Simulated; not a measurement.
Working through a single point in a Gaussian basis of C₅H₅N, SMILES C=C1C=C1C=N

With the program through its Python package.

Input file `c5h5n.xyz`:
```text
11

C     1.99950   -0.55590    0.65730
C     0.99470   -0.00780    0.01760
C     0.50070    0.83840   -0.96090
C    -0.35710    0.17890   -0.20910
C    -1.61560   -0.27580    0.30350
N    -2.76670    0.10140   -0.14070
H     1.83330   -1.25930    1.46580
H     3.02460   -0.31900    0.39360
H     0.61040    1.52650   -1.75210
H    -1.57260   -0.99780    1.13520
H    -2.65140    0.77060   -0.91020
```

Interactive session:
```pycon
>>> import dft
>>> geometry = dft.Crystal.molecule_from_extxyz("c5h5n.xyz")
>>> calc = (
...     geometry.calculation()
...     .basis(gaussian="def2-SVP")
...     .functional(dft.LibraryFunctional("BHLYP"))
... )
>>> outcome = calc.run(threads=1)
>>> summary = outcome.report
>>> sorted(key for key in summary if key.endswith("_ev"))
['free_energy_ev', 'reference_energy_ev']
>>> for key in ("converged", "free_energy_ev", "reference_energy_ev", "n_frozen", "n_occupied", "n_virtual"):
...     print(f"{key:22s} {summary[key]}")
...
converged              True
free_energy_ev         -6742.935103615216
reference_energy_ev    -6742.935103615216
n_frozen               0
n_occupied             [21, 21]
n_virtual              [88, 88]
>>> state = summary["mean_field"]["state"]
>>> print(f"mean field: {state['energy']['hartree']:.7f} Ha, <S^2> = {abs(state['spin_squared']):.4f}, stability: {state.get('stability', {}).get('kind')}")
mean field: -247.7982945 Ha, <S^2> = 0.0000, stability: minimum
```

Notes:
- Total energies depend on the basis set; only differences at equal settings carry meaning.
- The geometry is a force-field or estimated start, not a minimum of this method, and the basis set is short of its limit.
- Hardware and time: 3.6 s on 1 thread of Arm Neoverse V1, on a shared host, peak memory 0.25 GiB.
